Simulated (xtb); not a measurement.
xtb input (GFN2-xTB):

```bash
xtb mol.xyz --gfn 2 --sp --chrg 1 --uhf 0
```
mol.xyz:
```
4

S      0.10491123    -0.00079548     0.04460729
H     -0.32425306     0.99411402    -0.77358955
H     -0.34497428    -0.99733403    -0.76036906
H     -1.00935239     0.01594770     0.82024201
```

End of the output:

```
         :::::::::::::::::::::::::::::::::::::::::::::::::::::
         ::                     SUMMARY                     ::
         :::::::::::::::::::::::::::::::::::::::::::::::::::::
         :: total energy              -4.273353458473 Eh    ::
         :: gradient norm              0.002416724469 Eh/a0 ::
         :: HOMO-LUMO gap              7.732522255493 eV    ::
         ::.................................................::
         :: SCC energy                -4.296531482079 Eh    ::
         :: -> isotropic ES            0.140353706862 Eh    ::
         :: -> anisotropic ES         -0.003238792052 Eh    ::
         :: -> anisotropic XC          0.001345259093 Eh    ::
         :: -> dispersion             -0.000412348997 Eh    ::
         :: repulsion energy           0.023178023605 Eh    ::
         :: add. restraining           0.000000000000 Eh    ::
         :: total charge               1.000000000000 e     ::
         :::::::::::::::::::::::::::::::::::::::::::::::::::::

           -------------------------------------------------
          |                Property Printout                |
           -------------------------------------------------

    * Orbital Energies and Occupations

         #    Occupation            Energy/Eh            Energy/eV
      -------------------------------------------------------------
         1        2.0000           -1.0185464             -27.7161
         2        2.0000           -0.7775077             -21.1571
         3        2.0000           -0.7775077             -21.1571
         4        2.0000           -0.7511221             -20.4391 (HOMO)
         5                         -0.4669572             -12.7066 (LUMO)
         6                         -0.4669572             -12.7066
         7                         -0.3038638              -8.2686
         8                         -0.2978632              -8.1053
         9                         -0.2978632              -8.1053
        10                         -0.2097255              -5.7069
        11                          0.2935303               7.9874
        12                          0.2935303               7.9874
      -------------------------------------------------------------
                  HL-Gap            0.2841650 Eh            7.7325 eV
             Fermi-level           -0.6090396 Eh          -16.5728 eV

     #   Z          covCN         q      C6AA      α(0)
     1  16 S        2.763     0.250   131.252    19.282
     2   1 H        0.921     0.250     0.878     1.466
     3   1 H        0.921     0.250     0.878     1.466
     4   1 H        0.921     0.250     0.878     1.466

 Mol. C6AA /au·bohr⁶  :        203.467716
 Mol. C8AA /au·bohr⁸  :       8090.807224
 Mol. α(0) /au        :         23.678953
Note: The following floating-point exceptions are signalling: IEEE_DENORMAL
normal termination of xtb

Wiberg/Mayer (AO) data.
largest (>0.10) Wiberg bond orders for each atom

 ---------------------------------------------------------------------------
     #   Z sym  total        # sym  WBO       # sym  WBO       # sym  WBO
 ---------------------------------------------------------------------------
     1  16 S    2.795 --     3 H    0.932     2 H    0.932     4 H    0.932
     2   1 H    0.938 --     1 S    0.932
     3   1 H    0.938 --     1 S    0.932
     4   1 H    0.938 --     1 S    0.932
 ---------------------------------------------------------------------------

Topologies differ in total number of bonds
Writing topology from bond orders to xtbtopo.mol

molecular dipole:
                 x           y           z       tot (Debye)
 q only:       -0.743       0.006      -0.316
   full:       -0.859       0.007      -0.365       2.373
molecular quadrupole (traceless):
                xx          xy          yy          xz          yz          zz
 q only:       -0.592       0.007       0.384      -0.415       0.003       0.208
  q+dip:       -0.755       0.009       0.490      -0.530       0.004       0.265
   full:       -0.888       0.011       0.576      -0.622       0.005       0.312

           -------------------------------------------------
          | TOTAL ENERGY               -4.273353458473 Eh   |
          | GRADIENT NORM               0.002416724469 Eh/α |
          | HOMO-LUMO GAP               7.732522255493 eV   |
           -------------------------------------------------

------------------------------------------------------------------------
------------------------------------------------------------------------
 total:
 SCF:
```
